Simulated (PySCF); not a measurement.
Order these species by their calculated properties.

All species are isolated and taken at one optimised geometry, non-relativistic unless stated; the electronic structure was computed with PySCF and density fitting.

The conformers computed, where there is a choice (atom-mapped SMILES and torsion angles):
- `[CH2:1]=[CH:2][P@@:3]([CH3:4])(=[S:5])[CH:6]([CH3:7])[CH3:8]`: C1–C2–P3–C4 -127°, C2–P3–C6–C7 -68°
- `[CH3:1][CH2:2][n:3]1[n:4][n:5][c:6]([CH3:7])[c:8]1[CH3:9]`: C1–C2–N3–N4 -88°
- `[CH3:1][CH2:2][CH2:3][CH2:4][n:5]1[n:6][cH:7][cH:8][n:9]1`: C1–C2–C3–C4 180°, C2–C3–C4–N5 65°, C3–C4–N5–N6 75°
- `[O:1]=[C:2]1[CH:3][CH:4]=[C:5]([O:6][C:7]([F:8])([F:9])[F:10])[O:11]1`: C4–C5–O6–C7 180°, C5–O6–C7–F8 180°
- `[CH3:1][c:2]1[cH:3][n:4][n:5][n:6]1[CH:7]([CH3:8])[CH3:9]`: N5–N6–C7–C8 61°
- `[CH3:1][c:2]1[cH:3][n:4][n:5]([CH:6]([CH3:7])[CH3:8])[n:9]1`: N4–N5–C6–C7 -60°

The conformers of `C=C1[Si@@H](O)[Si@@H]([SiH3])C[S@@]1=O` aren't listed.

Question: Rank by HOMO energy, highest first (PBE0/pcSseg-1 at GFN2-xTB geometries).
A. `[C]=C=[C]` [singlet]
B. `CC([P@@](C)(C=C)=S)C`
C. `CCn1nnc(C)c1C`
D. `Cc1ccc(F)cc1F`
E. `CCCCn1nccn1`

Answer: B (-6.40 eV), C (-6.77 eV), D (-7.13 eV), E (-7.55 eV), A (-9.50 eV).

Q: By how much do the two ends of that ranking differ?

A: By 3.10 eV, between `C=C[P@@](C)(=S)C(C)C` and `[C]=C=[C]` [singlet state].

Question: Rank by smallest rotational constant, lowest first (GFN2-xTB).
A. `Cc1ccc(F)cc1F`
B. `C=C[P@@](C)(=S)C(C)C`
C. `CCn1nnc(C)c1C`
D. `[C]=C=[C]` [singlet]
E. `O=C1[CH]C=C(OC(F)(F)F)O1` [radical]

Answer: E (0.626 GHz), A (0.911 GHz), C (0.988 GHz), B (1.093 GHz), D (12.698 GHz).

Question: Rank by HOMO–LUMO gap, highest first (PBE0/pcSseg-1 at GFN2-xTB geometries).
A. `Cc1ccc(cc1F)F`
B. `Cc1cnnn1C(C)C`
C. `C1(=C)[Si@H]([Si@H](C[S@@]1=O)[SiH3])O`
D. `CCN1N=NC(C)=C1C`

Answer: B (7.36 eV), D (7.02 eV), A (6.59 eV), C (5.71 eV).

Question: Rank by dipole moment, highest first (PBE0/pcSseg-1 at GFN2-xTB geometries).
A. `CC1=NN(C(C)C)N=C1`
B. `C=C[P@@](C)(=S)C(C)C`
C. `CCn1nnc(C)c1C`
D. `Cc1ccc(F)cc1F`
E. `[C]=C=[C]` [singlet]
F. `C(Cn1nccn1)CC`

Answer: C (4.93 D), B (4.32 D), D (1.79 D), F (0.59 D), A (0.23 D), E (0.00 D).

Timing: 9 timed runs behind this (inputs of 3 to 21 atoms) needed 1.5 s to 3.2 min of wall time each (median 42 s), on one thread of various Arm Neoverse and Intel Xeon processors (where recorded). Some hosts were shared with other jobs, which can slow a run.
